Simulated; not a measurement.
A nudged elastic band was laid between two geometries of C₃H₆S (10 atoms, charge 0, multiplicity 1).

Computed with an electronic-structure code, RKS PBE0-D4/6-31G.

```
movable images  : 9
climbing image  : yes
spring          : 5.0 eV/Å²
optimiser       : quadratic models (default)
start path      : through a guess of the saddle point
force threshold : 0.05 eV/Å
iteration limit : 60
end points      : relaxed
```

Initial state:

```xyz
10
Properties=species:S:1:pos:R:3
C -0.554 1.048 0.050
C -0.203 -0.406 0.414
C 0.951 -0.901 -0.385
S 0.937 -2.188 -1.440
H -0.867 1.119 -0.995
H -1.373 1.408 0.680
H 0.304 1.714 0.196
H -1.067 -1.062 0.269
H 0.074 -0.447 1.479
H 1.880 -0.337 -0.265
```

Final state:

```xyz
10
Properties=species:S:1:pos:R:3
C -0.584 1.290 0.084
C 0.284 0.230 0.679
C 0.626 -0.930 0.112
S 0.133 -1.403 -1.583
H -1.145 0.913 -0.777
H -1.299 1.671 0.823
H 0.013 2.148 -0.256
H 0.090 -2.758 -1.358
H 0.690 0.429 1.671
H 1.275 -1.642 0.607
```

(1) Which bonds break or form, and what moves?

(2) What energy profile does the band end with?

(3) What is the geometry of the highest image?

Results:

(1) Bonds broken: C2–H8. Bonds formed: S4–H8.

(2) The forces met the threshold. The highest image is number 4 of 0 to 10, 66.1 kcal/mol above the first end and 59.9 kcal/mol above the last; the last end lies 6.1 kcal/mol above the first. Beside the main top the profile has a ripple of under 15 meV (maxima at images 4, 8), which may be a very shallow well or noise. Neighbouring images differ by up to 2.1 eV, so the band resolves the path poorly. A vibrational analysis at the climbing image gives one clearly imaginary mode, 1967i cm⁻¹: a first-order saddle point. The orbitals stay closed-shell, which can raise the energy where a bond breaks towards radicals; this wasn't checked here. Limits of this set-up: no polarisation functions.

```csv
image,path coordinate (Å),energy (kcal/mol),C2–H8 (Å),S4–H8 (Å)
0,0.00,0.0,1.09,2.86
1,0.59,0.4,1.09,2.89
2,1.17,1.9,1.09,2.87
3,1.76,17.9,1.12,2.35
4,2.35,66.1,1.52,1.75
5,3.10,21.8,2.31,1.39
6,3.86,7.3,2.86,1.37
7,4.62,7.1,2.99,1.37
8,5.37,7.3,3.22,1.38
9,6.13,6.6,3.48,1.38
10,6.88,6.1,3.62,1.37
```

(3) 
```xyz
10
Properties=species:S:1:pos:R:3
C -0.657 1.023 0.022
C 0.191 -0.131 0.570
C 1.050 -0.920 -0.197
S 0.232 -1.747 -1.544
H -0.826 0.925 -1.053
H -1.628 1.081 0.522
H -0.128 1.967 0.206
H -0.694 -1.095 -0.210
H 0.471 0.022 1.614
H 2.071 -1.175 0.074
```

Time of the run: 5.8 min on 1 thread of Arm Neoverse V1 (shared host), peak memory 0.12 GiB.
